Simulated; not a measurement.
Cs3Bi2Br9 (P-3m1, No. 164), treated with dielectric-dependent PBEsol hybrid (plane waves, PAW).

Numerical settings: plane-wave cutoff 460 eV, 3×3×2 k mesh (along the axes of the cell as run), Fermi–Dirac smearing 0.01 eV, exact-exchange fraction 0.247 as found, scalar-relativistic PAW data made under PBE.

Cell (measured lattice):

Bi$_{2}$Cs$_{3}$Br$_{9}$ is taken in the trigonal space group P-3m1 (No. 164), Pearson symbol hP14. Conventional cell: a = b = 7.9720 Å, c = 9.8670 Å, α = β = 90.00°, γ = 120.00°. Br1 on 3e is surrounded by 2 Bi at 2.980 Å and 4 Cs at 3.986–4.012 Å (octahedral). Br2 on 6i sees 1 Bi at 2.711 Å and 4 Cs at 3.959–4.071 Å (square pyramidal). Cs1 on 2d sees 12 Br at 3.959–4.012 Å (cuboctahedral). Cs2 on 1a is surrounded by 12 Br at 3.986–4.071 Å (cuboctahedral). Bi on 2d is coordinated by 3 Br at 2.711 Å and 3 Br at 2.980 Å (octahedral). (Neighbours: up to the widest gap in distance over summed covalent radii, below 1.35, at either atom; cation-cation and far metal-metal contacts left out.)

Task: Predict the band gap.

Result: 
* **band gap**: 3.81 eV

Note: cell and atoms aren't relaxed at this level (largest force component 0.07 eV/Å, pressure -0.3 GPa).

Spin–orbit coupling is not included; with these elements it can move the gap by several tenths of an eV or more.

Computed values are for the static lattice.

The program is a quantum-chemistry and plane-wave code.
